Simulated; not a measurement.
Two isomers of C3H5N: A = `CC1=NC1`, B = `CC1C=N1`.

Gas-phase electronic energies from the program, PBE0-D4/def2-TZVP geometries. CBS: MP2 limit from def2 TZ/QZ plus the TZ coupled-cluster correction, frozen cores. DFT in def2-TZVPP.

A:

```xyz
9

C     1.074   -0.217   -0.750
C     0.009   -0.152    0.256
N    -0.299   -0.609    1.376
C    -1.266    0.361    0.701
H     0.667   -0.572   -1.700
H     1.481    0.782   -0.928
H     1.873   -0.884   -0.423
H    -2.196   -0.061    0.328
H    -1.344    1.353    1.140
```

B:

```xyz
9

C     0.4101    0.8054   -0.6498
C    -0.2411   -0.4641   -0.1898
C    -0.2947   -0.8679    1.1946
N    -1.3797   -0.3753    0.8234
H    -0.1685    1.2711   -1.4523
H     0.4922    1.5216    0.1700
H     1.4154    0.6103   -1.0345
H    -0.3812   -1.2240   -0.9567
H     0.1475   -1.2772    2.0952
```

Question: Which is lower in electronic energy at CCSD(T)/CBS, and by how much? (Best estimate.)

Answer: Computed: A, by 20.7 kJ/mol.

Question: Give E(B) − E(A) in kJ/mol with MP2/def2-TZVPP, HF/def2-TZVPP, ωB97M-V, CCSD(T)/def2-TZVPP, r2SCAN-D4, PBE0-D4, LDA (SPW92). (Estimate.)

Answer: the program gave: MP2/def2-TZVPP 22.5, HF/def2-TZVPP 26.6, ωB97M-V 23.0, CCSD(T)/def2-TZVPP 21.5, r2SCAN-D4 25.9, PBE0-D4 25.9, LDA (SPW92) 26.0. None reverses the order clearly.

Question: Does the order hold for the free energy at 298.15 K (harmonic terms from PBE0-D4)? (Estimate.)

Answer: the program gave: Yes: G(B) − G(A) = +20.1 kJ/mol.

Largest T1 diagnostic: 0.011.

Leaving LDA and LC-ωPBE aside and taking each functional with its dispersion term where it has one, the values, not all of them listed here, spread over 3.0 kJ/mol, from ωB97M-V to HSE06-D4. In def2-TZVPP, CCSD(T) changes the Hartree–Fock value by −5.1 kJ/mol (the triples alone add −0.5 kJ/mol) and MP2 changes it by −4.1 kJ/mol.

Wall times of runs on species here (9 atoms): LC-wPBE/def2-TZVPP single point (2 runs), 2.3 s each; PBE0-D4/def2-TZVPP single point (2 runs), 2.4 to 2.6 s each; B97M-V/def2-TZVPP single point (2 runs), 8.5 to 9 s each; wB97M-V/def2-TZVPP single point (2 runs), 9 to 9.5 s each; CCSD(T)/def2-TZVPP single point (2 runs), 52 to 57 s each; PBE0-D4/def2-TZVP vibrational analysis (2 runs), 93 to 97 s each. They ran on 2 threads of Arm Neoverse V1. The hosts were shared with other jobs. The program was a development build.
